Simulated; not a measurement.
A first try at the interaction energy of a dimer with the counterpoise correction of CH3Cl, SMILES CCl, using the program's Python interface.

`run_dimer.py`:
```python
"""Binding of a CH3Cl dimer at a trial geometry."""

from dataclasses import dataclass

import dft


@dataclass(frozen=True)
class RunConfig:
    basis: str = "def2-SVPD"
    xc: str = "pbe"


settings = RunConfig()

FIRST = [
    ("C", (-0.0932, -0.0135, 0.0755)),
    ("Cl", (1.4292, -0.2624, -0.6844)),
    ("H", (-0.3276, -0.6909, 0.8532)),
    ("H", (-0.8479, -0.0716, -0.6956)),
    ("H", (-0.1606, 1.0383, 0.4513)),
]
SECOND = [
    ("C", (-3.4646, -0.9034, -0.0921)),
    ("Cl", (-3.6233, 0.504, 0.8831)),
    ("H", (-2.5831, -1.4663, 0.0647)),
    ("H", (-3.5123, -0.5841, -1.1233)),
    ("H", (-4.3637, -1.5567, 0.038)),
]

def energy(atoms, ghosts=()):
    molecule = dft.Crystal.molecule()
    for symbol, xyz in atoms:
        molecule = molecule.atom(symbol, xyz)
    calc = (
        molecule.calculation()
        .basis(gaussian=settings.basis)  # atom-centred Gaussian functions
        .functional(settings.xc)
        .hubbard("C", "p", u_eff=4.0)  # on-site correction of the localised shell
    )
    deck = calc.input()
    if ghosts:
        deck = deck.set(dft.key.basis.gaussian.ghost_atoms, [{"symbol": s, "position_ang": list(xyz)} for s, xyz in ghosts])
    return dft.Session.from_dict(deck).plan().execute().report["free_energy_ev"]

# monomers in their own basis and in the basis of the dimer
both = energy(FIRST + SECOND)
alone = energy(FIRST) + energy(SECOND)
ghosted = energy(FIRST, SECOND) + energy(SECOND, FIRST)
print(f"dimer {both:.6f} eV")
print(f"interaction, uncorrected   {96.485332 * (both - alone):8.3f} kJ/mol")
print(f"interaction, counterpoise  {96.485332 * (both - ghosted):8.3f} kJ/mol")
print(f"basis-set superposition    {96.485332 * (alone - ghosted):8.3f} kJ/mol")
```

Output of `python run_dimer.py`:
```text
Traceback (most recent call last):
  File "run_dimer.py", line 47, in <module>
    both = energy(FIRST + SECOND)
  File "run_dimer.py", line 44, in energy
    return dft.Session.from_dict(deck).plan().execute().report["free_energy_ev"]
           ~~~~~~~~~~~~~~~~~~~~~~~~^^^^^^
dft.RefusalError: invalid value for `basis.gaussian`: such a run doesn't read hamiltonian.hubbard; remove what it names
```

Find the fault and give the corrected script.

The fault: a Hubbard U isn't read in a Gaussian basis. Mended:

```diff
--- before
+++ after
@@ -38,3 +38,2 @@
         .functional(settings.xc)
-        .hubbard("C", "p", u_eff=4.0)  # on-site correction of the localised shell
     )
```

The mended script runs so:

```console
$ python run_dimer.py
dimer -27194.442808 eV
interaction, uncorrected     -2.125 kJ/mol
interaction, counterpoise     1.007 kJ/mol
basis-set superposition       3.132 kJ/mol
```

Reading the output:
- Total energies depend on the basis set; only differences at equal settings carry meaning.
- The dimer is a generated trial pose of unrelaxed monomers, not a minimum, so the figure is no binding energy, and the basis set is small.
- This level lacks the dispersion part of the attraction (electrostatics and induction are there), which can decide the sign where the interaction is weak.
- Finished in 11 s on 1 thread of Arm Neoverse V1 (shared host), peak memory 0.23 GiB.
